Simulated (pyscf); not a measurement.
Single points on ωB97X-D3(BJ)/def2-SVP structures (PySCF, gas phase).

**Question.** What is the homolytic dissociation enthalpy (298 K, ωB97M-D3(BJ)/def2-TZVP) of the F–Hf bond of O=Hf(OH)–F (SMILES [O]=[Hf]([OH])[F]), to [O=Hf–OH]• + F•?

**Answer.** F–Hf to [O=Hf–OH]• + F•: 6.29 eV. The 7 functionals that were run give +6.05 (M06-2X) to +6.36 eV (ωB97X-D3(BJ)). The radicals are drawn with the spin at the cut bond; how far it spreads was not checked. Other isomers of [O=Hf–OH]• were not searched in full and may lie lower. Left out: the spin-orbit lowering of F. Open-shell species with a d-block atom are single-reference here; other states, and whether the spin sits on metal or ligand, were not checked. Elements past Kr carry the def2 core potentials, without spin-orbit coupling.
